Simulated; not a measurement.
## Dielectric constant ε0 (ions relaxed) of 2H MoTe2 at several levels of theory

No measured dielectric constant is used here, but two of the levels are run at the measured cell.

Q: Put these levels in order of the dielectric constant ε0 (ions relaxed) that they give for 2H MoTe2, smallest first: PBE, PBE-D4, PBEsol (at the measured cell), r²SCAN (at the measured cell).

A: PBE (15.4), r²SCAN (17.0), PBEsol (18.3), PBE-D4 (19.3)

Unless a cell is named, each level is at its own relaxed cell (PBE 28.00, PBE-D4 24.29 Å³/atom).

For crystals that are not cubic the mean over three axes is given.  PBE-D4: the dispersion coefficients are held fixed in the derivatives. PBE: the cell comes from a level without a dispersion term, which matters for the spacing of layers, chains or molecules. Values are at the level's own relaxed cell; r²SCAN at the measured cell; PBEsol at the measured cell. Cutoffs differ between the levels. The program's density-functional and Hartree–Fock values are scalar-relativistic unless marked +SOC, with PAW data made under PBE.
